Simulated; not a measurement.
Atom: B, net charge 0, doublet state.

Wanted: ionisation energy (to the singlet state of charge +1; each state is the SCF solution reached for its spin), in eV. Valence correlation only, unless marked. Open shells are spin-unrestricted. No spin-orbit coupling. Non-relativistic. CBS marks a two-point X^-3 extrapolation of the correlation energy; Hartree-Fock from the larger set.

```csv
level,program,ionisation energy (eV)
BHLYP/def2-TZVPD,unnamed code,___
SCS-MP2/aug-cc-pVTZ,unnamed code,8.23
SCS-MP2/def2-TZVPPD,unnamed code,8.23
CCSD/aug-cc-pVQZ,unnamed code,8.19
CCSD/def2-QZVPPD,unnamed code,8.19
"CCSD(T)/CBS(aug-cc-pVTZ,aug-cc-pVQZ)",unnamed code,___
```

Task: Complete the blanks.

Result: 
- BHLYP/def2-TZVPD, ionisation energy (eV): 8.57
- CCSD(T)/CBS(aug-cc-pVTZ,aug-cc-pVQZ), ionisation energy (eV): 8.24

The program is a quantum-chemistry and plane-wave code.
